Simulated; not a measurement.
# How the bulk modulus B0 of wurtzite AgI moves with the method

No measured value is used here.

```tsv
level (code)	value (GPa)	cell (Å³/atom)
LDA	…	31.98
PBE	25.9	36.41
PBE+SOC	25.8	36.43
PBEsol	34.1	33.55
PBEsol+SOC	34.0	33.57
```

Question: Some entries are withheld; supply them.

Answer: 
- LDA, value (GPa): 41.1

Each level is taken at its own relaxed cell. The program's density-functional and Hartree–Fock values are scalar-relativistic unless marked +SOC, with PAW data made under PBE.
